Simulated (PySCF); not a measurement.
Match the calculated data to a structure.

All candidates are C3H6S.

| technique | computed result |
| --- | --- |
| NMR, other nuclei | isotropic shieldings of nuclei other than C and H, by class: 516 (1 S) ppm [GIAO PBE0/pcSseg-1] |
| Dipole | 2.03 D [CAM-B3LYP/def2-SVPD] |
| Triplet | lowest triplet excitation (Tamm–Dancoff): 4.08 eV [TDA CAM-B3LYP/def2-SVPD] |
| 13C NMR | chemical shifts (computed TMS as zero) by class: 29.7 (2 C), 26.3 (1 C) ppm [GIAO PBE0/pcSseg-1] |
| UV, strongest line | among the 8 lowest singlet transitions: S4 at 6.61 eV (187 nm, f = 0.043) [TDDFT CAM-B3LYP/def2-SVPD] |
| Polarisability | 54.0 au [CAM-B3LYP/def2-SVPD] |
| UV, first state | lowest singlet excitation: 4.54 eV (273 nm, f = 0.000) [TDDFT CAM-B3LYP/def2-SVPD] |
| Rotational structure | rotational constants A, B, C: 10.347, 6.670, 4.421 GHz [GFN2-xTB] |

Gas-phase values; electronic properties from PySCF, density fitting. Levels stand in brackets. Geometry: GFN2-xTB; no solvent, vibrations or thermal averaging. Each NMR value is the plain mean over a class of atoms that symmetry, rotation or inversion makes alike.

Question: Which candidate is it?
A. `C1CSC1`
B. `C=CSC`
C. `CC(C)=S`

Answer: A. It is `C1CSC1`. Numbering: `[CH2:1]1[CH2:2][S:3][CH2:4]1`. Its formula, C3H6S, gives 1 degree of unsaturation: 1 ring and 0 π bonds in the structure found. 3 carbons fall into 2 classes; from least to most shielded: ring sp3 carbon bound to sulfur [C2/C4] (29.7 ppm, 2 C), four-membered-ring carbon [C1] (26.3 ppm). The other shieldings belong to: 516 ppm, sulfide sulfur [S3]. The optimised geometry has point group Cs and is an asymmetric top.

The others, at the same levels:
- `C=CSC` fails: it has 3 carbon classes against 2; its computed 13C shifts are 143.8 (1 C), 109.2 (1 C), 17.1 (1 C) ppm, lowest singlet excitation is 5.49 eV (226 nm, f = 0.001) (against 4.54 eV) and strongest line among the 8 lowest singlet transitions is S2 at 5.92 eV (209 nm, f = 0.273) (against S4 at 6.61 eV).
- `CC(C)=S` fails: its computed 13C shifts are 272.8 (1 C), 43.7 (2 C) ppm, lowest singlet excitation is 2.58 eV (481 nm, f = 0.000) (against 4.54 eV) and lowest triplet excitation (Tamm–Dancoff) is 2.12 eV (against 4.08 eV).

Each candidate is one conformer, not necessarily the lowest. Dipoles, sizes and rotational constants follow the conformer. The torsions of the flexible species, by atom-mapped SMILES:
- `[CH2:1]=[CH:2][S:3][CH3:4]`: C1–C2–S3–C4 -1°

Wall times with 10 atoms in the input: PBE0/pcSseg-1 NMR shielding (3 runs), 5.2 to 7.1 s each; TDDFT CAM-B3LYP/def2-SVPD (3 runs), 8.5 to 14 s each. They ran on one thread (processor not recorded). This isn't a like-for-like benchmark.
